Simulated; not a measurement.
Spectroscopic constants of LiH, closed-shell singlet (the spin of the measured ground state).

D_e counts from the fitted minimum to each atom's lowest state at the same level, without counterpoise. The singlet is restricted.

Correlated levels freeze the cores. CBS(a, b) extrapolates the correlation energy as X⁻³ and adds the Hartree–Fock energy of set b.

Programs: an electronic-structure code (Gaussian basis) for Hartree–Fock, density functionals and correlated methods. Each number belongs to the level named beside it.

The comparison value is 241.2 kJ/mol (measured D0 [from 0 K enthalpies of formation in NIST CCCBDB] plus the zero-point energy at CCSD(T)/CBS(aug-cc-pVQZ, aug-cc-pV5Z); spin–orbit terms not removed).

Order these levels by the size of their error in the bond energy D_e, smallest first: PBE/def2-TZVPP, BHLYP/def2-TZVPP, wB97X-V/def2-TZVPP, r2SCAN/def2-TZVPP, B97M-V/def2-TZVPP. Give each level's value less the comparison value.

wB97X-V/def2-TZVPP (-3.0 kJ/mol), BHLYP/def2-TZVPP (-4.9 kJ/mol), r2SCAN/def2-TZVPP (-11.3 kJ/mol), PBE/def2-TZVPP (-19.6 kJ/mol), B97M-V/def2-TZVPP (23.4 kJ/mol)

The program is a first-principles code.
